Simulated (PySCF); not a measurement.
# B2PLYP/cc-pVDZ run of C6H6 (Benzvalene)

What is the energy change on altering one bond length of C6H6 (Benzvalene) at B2PLYP/cc-pVDZ? Input form: a Python script.

The results are computed with PySCF 2.14.0.

**1. Starting point**

The species is C6H6 (12 atoms), meant as a singlet with charge 0. SMILES: `C1=CC2C3C1C23`. The coordinates come from a GFN2-xTB relaxation. This is one conformer, not always the lowest.

Bond lengths: C1–C2 1.330 Å, C2–C3 1.489 Å, C3–C4 1.516 Å, C1–C5 1.489 Å, C4–C5 1.516 Å, C3–C6 1.516 Å, C4–C6 1.453 Å, C5–C6 1.516 Å, C1–H7 1.072 Å, C2–H8 1.072 Å, C3–H9 1.080 Å, C4–H10 1.070 Å, C5–H11 1.080 Å, C6–H12 1.070 Å. Some angles: C1–C2–C3 105.5°, C2–C1–C5 105.5°, C2–C3–C4 108.8°, C2–C3–C6 108.7°, C4–C3–C6 57.3°, C3–C4–C5 89.0°, C3–C4–C6 61.4°, C5–C4–C6 61.4°, C1–C5–C4 108.7°, C1–C5–C6 108.7°.

**2. The energy at B2PLYP/cc-pVDZ**

Input file start.xyz:

```xyz
12

C     -0.521340    -1.187560    -0.595090
C     -0.079530    -1.264360     0.656820
C      0.394960     0.105670     0.996410
C      0.894900     0.776050    -0.268620
C     -0.312440     0.228740    -1.004960
C     -0.431310     1.113330     0.220920
H     -0.945670    -1.945350    -1.223410
H     -0.046380    -2.101720     1.325290
H      0.812640     0.345110     1.962680
H      1.770030     1.326540    -0.544110
H     -0.583160     0.587600    -1.986510
H     -0.952700     2.015930     0.460580
```

Input file job.py:

```python
# Benzvalene
from pyscf import gto, dft, mp

mol = gto.M(
    atom='start.xyz',
    verbose=3,
    charge=0,
    max_memory=1860,
    spin=0,
    basis='cc-pvdz',
)

myscf = dft.RKS(mol)
myscf.xc = '0.53*HF + 0.47*B88, 0.73*LYP'
myscf.grids.level = 5
myscf.conv_tol = 1e-10
myscf.kernel()
if not myscf.converged:
    myscf = myscf.newton().run(myscf.mo_coeff, myscf.mo_occ)

pt = mp.MP2(myscf, frozen=6).run()
etot = myscf.e_tot + 0.27 * pt.e_corr
print('PT2 part  %.8f' % (0.27 * pt.e_corr))
print(f'total energy: {etot:.8f} hartree')
```

Launch:

```
$ OMP_NUM_THREADS=1 python job.py
```

Standard output:

```text
converged SCF energy = -231.608492376682
E(RMP2) = -232.584852541053  E_corr = -0.976360164371384
E(SCS-RMP2) = -232.559035727407  E_corr = -0.950543350725723
PT2 part  -0.26361724
total energy: -231.87210962 hartree
```

Wall time 45 s (1 thread of Intel Xeon at 2.70GHz, shared host); peak memory 0.62 GiB.

**3. The distorted shape**

Input file job.py:

```python
from pyscf import gto, dft, mp

mol = gto.M(
    atom='''
C   -0.783854  -1.352691  -0.512451
C   -0.342044  -1.429491   0.739459
C    0.132446  -0.059461   1.079049
C    0.632386   0.610919  -0.185981
C   -0.574954   0.063609  -0.922321
C   -0.693824   0.948199   0.303559
H   -1.208184  -2.110481  -1.140771
H   -0.308894  -2.266851   1.407929
H    0.550126   0.179979   2.045319
H    1.770030   1.326540  -0.544110
H   -0.845674   0.422469  -1.903871
H   -1.215214   1.850799   0.543219
''',
    max_memory=1860,
    basis='cc-pvdz',
    verbose=3,
    charge=0,
)

myscf = dft.RKS(mol)
myscf.xc = '0.53*HF + 0.47*B88, 0.73*LYP'
myscf.conv_tol = 1e-10
myscf.grids.level = 5
myscf.kernel()
if not myscf.converged:
    myscf = myscf.newton().run(myscf.mo_coeff, myscf.mo_occ)

pt = mp.MP2(myscf, frozen=6).run()
etot = myscf.e_tot + 0.27 * pt.e_corr
print('PT2 part  %.8f' % (0.27 * pt.e_corr))
print('E(%s) = %.9f' % ('B2PLYP', etot))
```

Launch:

```
$ OMP_NUM_THREADS=1 python job.py
```

Standard output:

```text
converged SCF energy = -231.571501362459
E(RMP2) = -232.558346338913  E_corr = -0.986844976454034
E(SCS-RMP2) = -232.532866516217  E_corr = -0.961365153757665
PT2 part  -0.26644814
E(B2PLYP) = -231.837949506
```

It took 49 s on 1 thread of Intel Xeon at 2.70GHz, shared host; peak memory 0.62 GiB.

**4. What came out**

Level: B2PLYP/cc-pVDZ, 6 core orbitals frozen.

| quantity | value |
| --- | --- |
| first shape: total energy | -231.87211 Eh |
| first shape: dipole moment (SCF part) | 0.85 D |
| first shape: HOMO energy (SCF part's orbitals) | -6.98 eV |
| first shape: LUMO energy (SCF part's orbitals) | 2.08 eV |
| first shape: HOMO–LUMO gap (SCF part's orbitals) | 9.06 eV |
| distorted shape: total energy | -231.83795 Eh |
| distorted shape: dipole moment (SCF part) | 0.68 D |
| distorted shape: HOMO energy (SCF part's orbitals) | -7.04 eV |
| distorted shape: LUMO energy (SCF part's orbitals) | 2.02 eV |
| distorted shape: HOMO–LUMO gap (SCF part's orbitals) | 9.06 eV |
| energy change with the C4–H10 bond stretched from 1.070 to 1.391 Å | 0.930 eV |

With the C4–H10 bond stretched from 1.070 to 1.391 Å the energy rises by 0.93 eV (21.4 kcal/mol). The first shape isn't relaxed at this level, so the change isn't measured from a minimum.
